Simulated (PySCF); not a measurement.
**C5H8 (cis-1,3-Pentadiene): levels of theory compared**

Wanted: a comparison of 6 runs (B3LYP/6-31G*, BHLYP/6-31G*, PBE/6-31G*, TPSS/6-31G*, revPBE/6-31G*, CCSD(T)/6-31G*) of C5H8 (cis-1,3-Pentadiene). 

The calculation is run with PySCF 2.14.0.

1 further run of the same task is left out (set aside as unsound or not needed).

**1. The system as given**

C5H8 has 13 atoms, charge 0, and is taken as a singlet. As SMILES, `C=C/C=C\C`. One bond was lengthened or shortened from a relaxed shape.

Bond lengths: C1–C2 1.333 Å, C2–C3 1.448 Å, C3–C4 1.337 Å, C4–C5 1.712 Å, C1–H6 1.086 Å, C1–H7 1.083 Å, C2–H8 1.086 Å, C3–H9 1.088 Å, C4–H10 1.087 Å, C5–H11 1.095 Å, C5–H12 1.095 Å, C5–H13 1.089 Å. Some angles: C1–C2–C3 123.6°, C2–C3–C4 126.7°, C3–C4–C5 127.5°, C1–C2–H8 118.6°, C3–C2–H8 117.8°, C2–C1–H6 121.3°, C2–C1–H7 121.7°, C2–C3–H9 115.5°, C4–C3–H9 117.9°, C3–C4–H10 117.2°.

**2. A single-point energy at B3LYP/6-31G(d) (spherical functions) (run 1)**

input.py

```python
from pyscf import gto, dft

mol = gto.Mole()
mol.atom = '''
C       -0.282422       1.159290      -2.308674
C       -0.004102       0.557450      -1.151954
C       -1.004942       0.229340      -0.158424
C       -0.795612      -0.371200       1.018046
C        0.696870      -0.909170       1.661230
H       -1.298722       1.439430      -2.567534
H        0.491668       1.390370      -3.030034
H        1.027918       0.296060      -0.936834
H       -2.025082       0.507730      -0.412764
H       -1.664012      -0.544500       1.649116
H        0.663630      -1.984780       1.863180
H        0.901360      -0.420670       2.619550
H        1.541390      -0.717820       1.000060
'''
mol.verbose = 3
mol.max_memory = 1860
mol.basis = '6-31g*'
mol.build()

mf = dft.RKS(mol)
mf.xc = 'b3lyp'
mf.conv_tol = 1e-10
mf.grids.level = 5
mf.kernel()
if not mf.converged:
    mf = mf.newton().run(mf.mo_coeff, mf.mo_occ)

e_final = mf.e_tot
print(f'total energy: {e_final:.8f} hartree')
```

The run is started by

```
$ OMP_NUM_THREADS=1 python input.py
```

The program printed:

```text
converged SCF energy = -195.288551992423
total energy: -195.28855199 hartree
```

It took 9.9 s on 1 thread of AMD EPYC 9R45 (Zen 5), shared host; peak memory 0.44 GiB.

**3. The energy at BHLYP/6-31G(d) (spherical functions) (run 2)**

calc.py

```python
from pyscf import gto, dft

mol = gto.Mole()
mol.atom = [
    ('C', (-0.282422, 1.159290, -2.308674)),
    ('C', (-0.004102, 0.557450, -1.151954)),
    ('C', (-1.004942, 0.229340, -0.158424)),
    ('C', (-0.795612, -0.371200, 1.018046)),
    ('C', (0.696870, -0.909170, 1.661230)),
    ('H', (-1.298722, 1.439430, -2.567534)),
    ('H', (0.491668, 1.390370, -3.030034)),
    ('H', (1.027918, 0.296060, -0.936834)),
    ('H', (-2.025082, 0.507730, -0.412764)),
    ('H', (-1.664012, -0.544500, 1.649116)),
    ('H', (0.663630, -1.984780, 1.863180)),
    ('H', (0.901360, -0.420670, 2.619550)),
    ('H', (1.541390, -0.717820, 1.000060)),
]
mol.basis = '6-31g*'
mol.max_memory = 1860
mol.charge = 0
mol.verbose = 3
mol.spin = 0
mol.build()

ks = dft.RKS(mol, xc='bhandhlyp')
ks.conv_tol = 1e-10
ks.grids.level = 5
ks.kernel()
if not ks.converged:
    ks = ks.newton().run(ks.mo_coeff, ks.mo_occ)

e_tot = ks.e_tot
print(f'total energy: {e_tot:.8f} hartree')
```

The run is started by

```
$ OMP_NUM_THREADS=1 python calc.py
```

The program printed:

```text
converged SCF energy = -195.153034170934
total energy: -195.15303417 hartree
```

Wall time 11 s (1 thread of AMD EPYC 9R45 (Zen 5), shared host); peak memory 0.44 GiB.

Runs 3 to 5 aren't shown in full; the table further down has their settings and results.

**4. A single-point energy at CCSD(T)/6-31G(d) (spherical functions) (run 6)**

start.xyz

```xyz
13
C5H8
C     -0.282422     1.159290    -2.308674
C     -0.004102     0.557450    -1.151954
C     -1.004942     0.229340    -0.158424
C     -0.795612    -0.371200     1.018046
C      0.696870    -0.909170     1.661230
H     -1.298722     1.439430    -2.567534
H      0.491668     1.390370    -3.030034
H      1.027918     0.296060    -0.936834
H     -2.025082     0.507730    -0.412764
H     -1.664012    -0.544500     1.649116
H      0.663630    -1.984780     1.863180
H      0.901360    -0.420670     2.619550
H      1.541390    -0.717820     1.000060
```

run.py

```python
from pyscf import gto, scf, cc

system = gto.M(
    atom='start.xyz',
    verbose=3,
    charge=0,
    max_memory=1860,
    basis='6-31g*',
)

myscf = scf.RHF(system)
myscf.conv_tol = 1e-10
myscf.kernel()
if not myscf.converged:
    myscf = myscf.newton().run(myscf.mo_coeff, myscf.mo_occ)

mycc = cc.CCSD(myscf, frozen=5)
mycc.kernel()
e_t = mycc.ccsd_t()
e_tot = mycc.e_tot + e_t
print('E = %.10f Eh' % e_tot)
```

The run is started by

```
$ OMP_NUM_THREADS=1 python run.py
```

The program printed:

```text
converged SCF energy = -193.935330835611
E(CCSD) = -194.6213665080276  E_corr = -0.6860356724170469
CCSD(T) correction = -0.0252948570567169
E = -194.6466613651 Eh
```

Wall time 12 s (1 thread of AMD EPYC 9R45 (Zen 5), shared host); peak memory 0.47 GiB.

**5. All runs side by side**

```csv
run,level,integration grid,frozen core orbitals,energy (Eh),dipole moment (D) of the reference,HOMO energy (eV),LUMO energy (eV),wall time
1,B3LYP/6-31G* (spherical functions),5,–,-195.288552,0.40,-6.06,-0.43,9.9 s
2,BHLYP/6-31G* (spherical functions),5,–,-195.153034,0.39,-7.15,0.89,11 s
3,PBE/6-31G* (spherical functions),5,–,-195.005897,0.42,-5.28,-1.21,10 s
4,TPSS/6-31G* (spherical functions),5,–,-195.323011,0.39,-5.29,-1.06,18 s
5,revPBE/6-31G* (spherical functions),5,–,-195.226419,0.41,-5.23,-1.15,10 s
6,CCSD(T)/6-31G* (spherical functions),–,5,-194.646661,0.38,-8.46,3.64,12 s
```

**6. Summary of results**

| quantity | value |
| --- | --- |
| run 6: total energy | -194.64666 Eh |
| run 6: dipole moment (Hartree–Fock density) | 0.38 D |
| run 6: HOMO energy (Hartree–Fock orbitals) | -8.46 eV |
| run 6: LUMO energy (Hartree–Fock orbitals) | 3.64 eV |
| run 6: HOMO–LUMO gap (Hartree–Fock orbitals) | 12.10 eV |
| run 6: correlation energy (5 core orbitals frozen) | -711.3 mEh |
| run 6: (T) correction | -25.29 mEh |
| run 6: T1 diagnostic | 0.011 |

Over runs 1, 2, 3, 4, 5 the dipole moment (its size) runs from 0.39 D (BHLYP/6-31G*) to 0.42 D (PBE/6-31G*). Over runs 1, 2, 3, 4, 5 the HOMO–LUMO gap runs from 4.07 eV (PBE/6-31G*) to 8.04 eV (BHLYP/6-31G*). Totals of different functionals can't be ranked against each other. All runs together took 71 s, the longest 18 s.
